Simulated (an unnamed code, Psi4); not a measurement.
## Loss of CH4: C4H8F2 → C3H4F2 + CH4

Gas-phase species: C4H8F2 `CC(F)C(C)F`, singlet; C3H4F2 `C/C(F)=C/F`, singlet; CH4 (methane) `C`, singlet. This is a balance of energies; it says nothing on the path, which may need atoms to shift.

Shapes, held fixed at every level: PBE0-D4/def2-TZVP. Flexible molecules stand in one conformer, not always the lowest. Programs: the unnamed code. Electronic energies: no zero-point or thermal term.

```
               level                    kind  ΔE (kJ/mol)  less CCSD(T)/CBS estimate
       HF/def2-TZVPP            Hartree–Fock       +100.0                      -17.0
   PBE-D4/def2-TZVPP                     GGA       +102.4                      -14.6
  PBE0-D4/def2-TZVPP           global hybrid       +117.9                       +0.9
  wB97M-V/def2-TZVPP  range-separated hybrid       +116.2                       -0.8
  CCSD(T)/def2-TZVPP   coupled cluster or CI       +114.7                       -2.3
     CCSD/def2-TZVPP   coupled cluster or CI       +115.9                       -1.1
CCSD(T)/CBS estimate   coupled cluster or CI       +117.0                        0.0
```

The highest level, CCSD(T)/CBS estimate, gives ΔE = +117.0 kJ/mol; the levels span +100.0 to +117.9. The column of differences is taken from that level and isn't an error. No measured value is set beside it here. The CBS estimate extrapolates MP2 from def2-TZVPP and def2-QZVPP and adds CCSD(T) − MP2 in the triple-zeta set, cores frozen.
